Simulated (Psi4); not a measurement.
# CCSD/def2-TZVPPD run of [HO2]− (SMILES [O-]O)

Aim: the energy change on altering one bond length of [HO2]− at CCSD/def2-TZVPPD, from 2 runs. 

The results are computed with Psi4 1.11.

## 1. The system as given

[HO2]− has 3 atoms, charge -1, and is taken as a singlet. As SMILES, `[O-]O`. The coordinates come from a PBE0-D4/def2-TZVPD relaxation.

Bond lengths: O1–O2 1.479 Å, O2–H3 0.961 Å. Angles: O1–O2–H3 100.1°.

## 2. The energy at CCSD/def2-TZVPPD

job.dat

```
memory 1.6 GB

molecule m {
  -1 1
  O     -0.357760     1.025590    -0.080830
  O     -0.242260    -0.445880    -0.180750
  H      0.600030    -0.579720     0.261570
  symmetry c1
  no_reorient
  no_com
}

set basis def2-TZVPPD
set puream true
set e_convergence 1e-09
set d_convergence 1e-08
set scf_type pk
set num_frozen_docc 2

energy('ccsd')
```

Started as:

```
psi4 job.dat job.out -n 1
```

job.out:

```text
[...]
  Running in c1 symmetry.
[...]
  Nuclear repulsion =   29.527067200135448
[...]
  Multiplicity = 1
[...]
  Nalpha       = 9
  Nbeta        = 9
[...]
    Number of basis functions: 97
[...]
   @RHF iter   1:  -150.11165218557693   -9.91834e-01   4.98754e-03 ADIIS/DIIS
[...]
   @RHF iter  13:  -150.22495463263991   -8.27072e-12   5.88973e-09 DIIS
[...]
    Orbital Energies [Eh]
    ---------------------
    Doubly Occupied:
       1A    -20.317863     2A    -20.250108     3A     -1.110847
       4A     -0.820197     5A     -0.393362     6A     -0.290472
       7A     -0.258978     8A     -0.136492     9A     -0.109500
[...]
  @RHF Final Energy:  -150.22495463263991
   => Energetics <=
    Nuclear Repulsion Energy =             29.5270672001354484
    One-Electron Energy =                -272.1284038934149976
    Two-Electron Energy =                  92.3763820606396564
    Total Energy =                       -150.2249546326399070
[...]
 Multipole Moments:
 ------------------------------------------------------------------------------------
     Multipole            Electronic (a.u.)      Nuclear  (a.u.)        Total (a.u.)
 ------------------------------------------------------------------------------------
 L = 1.  Multiply by 2.5417464519 to convert [e a0] to [Debye]
 Dipole X            :          9.0296139           -7.9370954            1.0925185
 Dipole Y            :         -8.8747592            7.6684330           -1.2063262
 Dipole Z            :          3.9198357           -3.4602208            0.4596149
 Magnitude           :                                                    1.6911727
[...]
      * MP2 total energy                      = -150.732871735843560
[...]
      * CCSD total energy                     = -150.735125235765111
[...]
```

Run time: 53 s. Hardware: 1 thread of AMD EPYC 7R43 (Zen 3), shared host; peak memory 1.1 GiB.

## 3. The distorted shape, same level

job.json

```json
{
  "schema_name": "qcschema_input",
  "schema_version": 1,
  "molecule": {
    "schema_name": "qcschema_molecule",
    "schema_version": 2,
    "symbols": ["O", "O", "H"],
    "geometry": [-0.74154932, 2.77231137, -0.09609824, -0.45780505, -0.84259108, -0.341568, 1.13389237, -1.09551203, 0.49429566],
    "molecular_charge": -1,
    "molecular_multiplicity": 1,
    "fix_symmetry": "c1",
    "fix_com": true,
    "fix_orientation": true
  },
  "driver": "energy",
  "model": {
    "method": "ccsd",
    "basis": "def2-TZVPPD"
  },
  "keywords": {
    "puream": true,
    "e_convergence": 1e-09,
    "d_convergence": 1e-08,
    "scf_type": "pk",
    "num_frozen_docc": 2
  }
}
```

Started as:

```
psi4 --qcschema job.json -n 1 --memory 1600MB
```

stdout:

```text
[...]
  Running in c1 symmetry.
[...]
  Nuclear repulsion =   23.860121046489002
[...]
  Multiplicity = 1
[...]
  Nalpha       = 9
  Nbeta        = 9
[...]
    Number of basis functions: 97
[...]
   @RHF iter   1:  -150.07510052368582   -1.35983e+00   4.53030e-03 DIIS/ADIIS
[...]
   @RHF iter  15:  -150.18220143939155   -2.92744e-12   3.69058e-09 DIIS
[...]
    Orbital Energies [Eh]
    ---------------------
    Doubly Occupied:
       1A    -20.350025     2A    -20.286707     3A     -1.012475
       4A     -0.905478     5A     -0.344345     6A     -0.253515
       7A     -0.230088     8A     -0.186045     9A     -0.180917
[...]
  @RHF Final Energy:  -150.18220143939155
   => Energetics <=
    Nuclear Repulsion Energy =             23.8601210464890023
    One-Electron Energy =                -260.5854571477609625
    Two-Electron Energy =                  86.5431346618804014
    Total Energy =                       -150.1822014393915481
[...]
 Multipole Moments:
 ------------------------------------------------------------------------------------
     Multipole            Electronic (a.u.)      Nuclear  (a.u.)        Total (a.u.)
 ------------------------------------------------------------------------------------
 L = 1.  Multiply by 2.5417464519 to convert [e a0] to [Debye]
 Dipole X            :          9.4796828           -8.4609426            1.0187402
 Dipole Y            :        -15.1538811           14.3422503           -0.8116309
 Dipole Z            :          3.4702246           -3.0070343            0.4631904
 Magnitude           :                                                    1.3824332
[...]
      * MP2 total energy                      = -150.685805124523284
[...]
      * CCSD total energy                     = -150.698920258280538
[...]
```

The result, in JSON:

```text
{
 "driver": "energy",
 "model": {
  "method": "ccsd",
  "basis": "def2-TZVPPD"
 },
 "success": true,
 "return_result": -150.69892025828054,
 "properties": {
  "calcinfo_nbasis": 97,
  "calcinfo_nmo": 97,
  "calcinfo_nalpha": 9,
  "calcinfo_nbeta": 9,
  "calcinfo_natom": 3,
  "nuclear_repulsion_energy": 23.860121046489002,
  "return_energy": -150.69892025828054,
  "scf_one_electron_energy": -260.58545714776096,
  "scf_two_electron_energy": 86.5431346618804,
  "scf_dipole_moment": [1.0187402058347015, -0.8116308553338936, 0.4631903803399786],
  "scf_total_energy": -150.18220143939155,
  "scf_iterations": 15,
  "mp2_same_spin_correlation_energy": -0.12396637292425217,
  "mp2_opposite_spin_correlation_energy": -0.3796373122067054,
  "mp2_singles_energy": -3.722292695383133e-27,
  "mp2_doubles_energy": -0.5036036851309575,
  "mp2_correlation_energy": -0.5036036851309575,
  "mp2_total_energy": -150.68580512452328,
  "ccsd_same_spin_correlation_energy": -0.10891052288536096,
  "ccsd_opposite_spin_correlation_energy": -0.4078082960028506,
  "ccsd_singles_energy": 0.0,
  "ccsd_doubles_energy": -0.5167188188882116,
  "ccsd_correlation_energy": -0.5167188188882119,
  "ccsd_total_energy": -150.69892025828054,
  "ccsd_iterations": 31
 }
}
```

Wall time 66 s (1 thread of AMD EPYC 7R43 (Zen 3), shared host); peak memory 1.1 GiB.

## 4. What came out

At CCSD/def2-TZVPPD, 2 core orbitals frozen:

| quantity | value |
| --- | --- |
| first shape: total energy | -150.73513 Eh |
| first shape: HOMO energy (Hartree–Fock orbitals) | -2.98 eV |
| first shape: LUMO energy (Hartree–Fock orbitals) | 6.27 eV |
| first shape: HOMO–LUMO gap (to an unbound level, set by the basis) | 9.25 eV |
| first shape: correlation energy (2 core orbitals frozen) | -510.2 mEh |
| first shape: T1 diagnostic | 0.023 |
| distorted shape: total energy | -150.69892 Eh |
| distorted shape: HOMO energy (Hartree–Fock orbitals) | -4.92 eV |
| distorted shape: LUMO energy (Hartree–Fock orbitals) | 6.19 eV |
| distorted shape: HOMO–LUMO gap (to an unbound level, set by the basis) | 11.12 eV |
| distorted shape: correlation energy (2 core orbitals frozen) | -516.7 mEh |
| distorted shape: T1 diagnostic | 0.048 |
| energy change with the O1–O2 bond stretched from 1.479 to 1.923 Å | 0.985 eV |

In words: With the O1–O2 bond stretched from 1.479 to 1.923 Å the energy rises by 0.99 eV (95.1 kJ/mol). The first shape isn't relaxed at this level, so the change isn't measured from a minimum. The T1 diagnostic (first shape) of 0.023 is above the customary mark for such species, so a single reference may not serve. The T1 diagnostic (distorted shape) of 0.048 is above the customary mark for such species, so a single reference may not serve.
